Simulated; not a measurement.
Isolated molecules relaxed with PBE0-D4/def2-TZVP; ΔE leaves out vibrations. CCSD(T)/CBS adds triple-zeta CCSD(T) − MP2 to the extrapolated MP2 energy (def2 sets, frozen cores). This one scheme is used for every species. DFT in def2-TZVPP. B3LYP here is the variant with VWN-RPA as its local correlation; programs differ in this.

Reaction (isomerisation): `O=C1CC1` → `C#COC`

`O=C1CC1`:

```xyz
8

O    -0.663   -1.537    1.299
C    -0.290   -0.673    0.569
C    -0.626    0.293   -0.474
C     0.818    0.153    0.097
H    -0.805   -0.067   -1.482
H    -1.190    1.180   -0.202
H     1.570   -0.297   -0.543
H     1.186    0.949    0.737
```

`C#COC`:

Cartesian coordinates in Å:
```
C 1.925 0.561 -0.572
C 0.991 -0.149 -0.322
O 0.003 -0.937 -0.060
C -1.196 -0.275 0.360
H 2.761 1.177 -0.797
H -1.010 0.289 1.276
H -1.926 -1.061 0.541
H -1.548 0.395 -0.426
```

| level | ΔE (kJ/mol) |
| --- | --- |
| r2SCAN-D4 | 112.5 |
| CAM-B3LYP-D4 | 95.1 |
| r2SCAN | 112.5 |
| B3LYP | 92.2 |

Question: What does CCSD(T)/CBS give? (Best estimate.)

Answer: The calculation gave: +90.7 kJ/mol. The listed levels differ from it by 21.8, 4.4, 21.8, 1.5 kJ/mol.

Largest T1 diagnostic among the species: 0.014.

At CCSD(T), def2-SVP lies +15.7 kJ/mol from the extrapolated value and def2-TZVPP +2.8 kJ/mol. In def2-TZVPP, CCSD(T) changes the Hartree–Fock value by +13.5 kJ/mol (the triples alone add +0.8 kJ/mol) and MP2 changes it by +14.3 kJ/mol. Leaving LDA and LC-ωPBE aside and taking each functional with its dispersion term where it has one, the values, not all of them listed here, spread over 27.2 kJ/mol, from BLYP-D4 to revPBE-D4. LDA lies +4.2 kJ/mol from PBE without D4.

CCSD(T)/CBS has its own doubt, a few kJ/mol and more with outer-core shells, so smaller differences from it don't rank the levels.

Wall times of runs on species here (8 atoms): revPBE-D4/def2-TZVPP single point (2 runs), 0.9 to 2.2 s each; PBE0-D4/def2-TZVPP single point (2 runs), 1.1 to 3.8 s each; PBE-D4/def2-TZVPP single point (2 runs), 1.1 to 5.5 s each; CAM-B3LYP-D4/def2-TZVPP single point (2 runs), 1.4 to 7 s each; PBE0-D4/def2-TZVP relaxation (2 runs), 8 to 30 s each; CCSD(T)/def2-TZVPP single point (2 runs), 21 s to 1.8 min each. They ran on 2 to 4 threads of Arm Neoverse V2 (where recorded). Some hosts were shared with other jobs. The program was a development build.
